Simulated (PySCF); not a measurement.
CH5N. Atoms are numbered in the order given.

```xyz
7

C     -0.7067    -0.0174     0.0000
N      0.7492     0.1204     0.0000
H     -1.1149     0.4853     0.8783
H     -1.1149     0.4853    -0.8783
H     -1.0785    -1.0515     0.0000
H      1.1521    -0.3286     0.8136
H      1.1521    -0.3286    -0.8136
```
Charge 0, spin multiplicity 1.

Geometry optimised at B3LYP-D3(BJ)/def2-TZVP.

All values below come from r2SCAN/def2-TZVPD (PySCF).

Mulliken values depend strongly on the basis, most of all with diffuse functions as here. ESP charges are fitted to the potential on shells at 1.4 to 2.0 van der Waals radii. Atomic charges (e):

```
atom    IAO  ESP fit  meta-Löwdin  Mulliken
----  -----  -------  -----------  --------
C1    -0.31     0.22        -0.24     -0.51
N2    -0.61    -0.89        -0.51     -0.45
H3     0.15     0.02         0.12      0.21
H4     0.15     0.02         0.12      0.21
H5     0.11    -0.05         0.09      0.19
H6     0.25     0.33         0.21      0.17
H7     0.25     0.33         0.21      0.17
```
